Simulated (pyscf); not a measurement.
Structures and frequencies: ωB97X-D3(BJ)/def2-SVP in PySCF.

### Question
For `[CH3][CH]([OH])[ZnH]` → `[CH2]=[CH][ZnH]` + `[OH2]`, an elimination (singlet surface; C–H, C–O broken, H–O formed), PBE/def2-TZVP gives ΔE‡ = 43.6 kcal/mol and ΔE = +11.2 kcal/mol (zero: the reactant's lowest minimum found). In which direction and how far do B3LYP-D3(BJ)/def2-TZVP, M06-2X/def2-TZVP, ωB97M-D3(BJ)/def2-TZVP move these?

### Answer
B3LYP-D3(BJ): ΔE‡ = 43.2 kcal/mol, ΔE = +9.5 kcal/mol; M06-2X: ΔE‡ = 44.3 kcal/mol, ΔE = +11.4 kcal/mol; ωB97M-D3(BJ): ΔE‡ = 43.9 kcal/mol, ΔE = +10.0 kcal/mol. PBE's barrier lies among them. Its reaction energy matches one of them and lies within 1.7 kcal/mol of the others. On the product side the descent ends in an adduct with a O–Zn contact, 9.8 kcal/mol under the separated species and 42.0 kcal/mol under the saddle at ωB97X-D3(BJ)/def2-TZVP. H₃C–CH(OH)–ZnH lies 5.0 kcal/mol over its isomer H₃C–Zn–CH₂–OH (electronic energy, ωB97M-D3(BJ)/def2-TZVP). One saddle was located; it need not be the lowest between these sides. Elements up to Kr have no core potential and no relativistic terms here.
